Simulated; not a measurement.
The input, for the program:

```yaml
crystal:
  periodic: [false, false, false]
  atoms:
    - {symbol: C, position_ang: [0.000000, -0.256918, 2.616296]}
    - {symbol: Na, position_ang: [0.000000, 0.067526, -1.518422]}
    - {symbol: H, position_ang: [0.000000, 1.521283, 3.457172]}
basis:
  gaussian: {orbitals: cc-pVDZ}
correlation: {method: fci, electrons: outside_noble_gas}
```

```sh
$ dft run in.yaml --threads 1 --pin off --events-out ev --progress --plain --max-ram 2393MiB
```

Output:

```
658 factors; integrals over basis functions are off by at most 1.8e-7 eV
mean field evaluation 1: about -5440.4287 eV, gradient 5.4e0 eV
mean field evaluation 2: about -5440.4298 eV, gradient 5.4e0 eV
mean field evaluation 4: about -5440.6368 eV, gradient 9.4e-1 eV
mean field evaluation 8: about -5440.6448 eV, gradient 2.4e-3 eV
mean field evaluation 16: about -5440.2096 eV, gradient 4.3e0 eV
mean field evaluation 32: about -5440.4057 eV, gradient 6.3e0 eV
mean field -5440.64482620 eV, -199.9400095612 hartree, gradient 6.0e-6 eV, S^2 0.000000; 5 other end points of the search recorded, 0 dependent functions left out; unrestricted orbitals would lower it
mean field evaluation 64: about -5443.5069 eV, gradient 1.1e-3 eV
unrestricted determinant -5443.50686726 eV, -200.0451876303 hartree, S^2 1.7162
6 core orbitals not correlated: weight in the atoms' cores, before any rotation towards them, 1.000 or more for the frozen orbitals, at most 0.000 for the correlated occupied ones
reference -5440.64482620 eV, -199.9400095612 hartree; 3, 3 occupied and 28, 28 virtual orbitals, 658 factors
state -5446.44268925 eV, -200.1530770985 hartree
Total energy: -5446.44268925 eV, -200.1530770985 hartree
```

Ran on 1 thread of Arm Neoverse V2, shared host: 1.7 min wall, 1.1 GiB peak host memory.
